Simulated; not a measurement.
Relative stability

Two relaxed structures of C₃H₅O (charge +1), closed shell (PBE0-D4/def2-TZVP; forces vanish, vibrations not checked).

A:

```csv
atom,x (Å),y (Å),z (Å)
C1,0.4931,1.0105,-1.0281
C2,-0.4169,-0.0643,1.0202
C3,0.3422,-0.0810,-0.0030
O4,-1.0323,-0.0006,2.0781
H5,1.5458,1.2979,-1.0585
H6,0.2122,0.6105,-2.0037
H7,-0.1171,1.8795,-0.7948
H8,0.9046,-1.0143,-0.1151
H9,-1.9595,-0.3278,2.0549
```

B:

C1  (0.135, 0.647, -0.649)
C2  (-0.333, -0.087, 0.481)
C3  (0.662, -0.770, -0.262)
O4  (-1.076, -0.171, 1.480)
H5  (0.775, 1.509, -0.471)
H6  (-0.525, 0.740, -1.510)
H7  (0.354, -1.623, -0.864)
H8  (1.655, -0.858, 0.175)
H9  (-1.647, 0.612, 1.619)
(Å)

Program: an electronic-structure code. Basis: def2-TZVPP. Cores are frozen in the correlated methods. B3LYP uses VWN-RPA correlation.

(1) Which structure is lower at CCSD(T), and by how much? (An estimate is asked for; the value comes from the calculation.)

(2) Do the other methods give the same order? (A judgement: the text doesn't fix the answer.)

T1 diagnostic: at most 0.017.

Results:

(1) Computed: B, by 2.9 kJ/mol (electronic energy, against the other); a gap this small isn't resolved in one triple-zeta basis. By their contacts, A is C₃H₅O ([CH3][CH][C][OH]), total charge +1 and B is C₃H₅O ([OH][C]1[CH2][CH2]1), total charge +1.

(2) By the calculation: Not all: B3LYP-D4, HF give the other order.

```tsv
method	E(B) − E(A) (kJ/mol)
PBE-D4	-9.6
r2SCAN-D4	-9.2
PBE0-D4	-16.7
B3LYP-D4	2.8
wB97M-V	-8.9
HF	1.0
MP2	-10.6
CCSD	-4.2
CCSD(T)	-2.9
```

Labels in which every atom is bracketed show which atoms are joined, not bond orders.

For scale, one of the runs: CCSD(T)/def2-TZVPP, 194 basis functions, launched by `dft run in.yaml --threads 2 --pin off --events-out ev --progress --plain --max-ram 4352MiB`. The run took 72 s on 2 CPU threads of an Arm Neoverse V1 (shared host), with 2.3 GiB of host memory at its peak.
